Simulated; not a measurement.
Results of PBE0 (plane waves, PAW) for antifluorite Mg2Sn.

Settings: plane-wave cutoff 520 eV, 8×8×8 k mesh, scalar-relativistic PAW data made under PBE.

Computed at the level's own relaxed cell.

Q: Predict the Voigt–Reuss–Hill bulk modulus, Voigt–Reuss–Hill shear modulus (Hill average), elastic constant C11, Poisson ratio, elastic constant C12 and elastic constant C44.

A: 
- Voigt–Reuss–Hill bulk modulus: 45.8 GPa
- Voigt–Reuss–Hill shear modulus (Hill average): 35.5 GPa
- elastic constant C11: 87.2 GPa
- Poisson ratio: 0.192
- elastic constant C12: 25.2 GPa
- elastic constant C44: 38.8 GPa

Note: the run passed through a metallic state, so it can have ended on another state than the lowest.

Elastic constants are with the ions relaxed.

Spin–orbit coupling is not included.

The computed numbers hold no vibrational or temperature effects.

Cost on a shared machine: around 2.4 core-hours (rough).
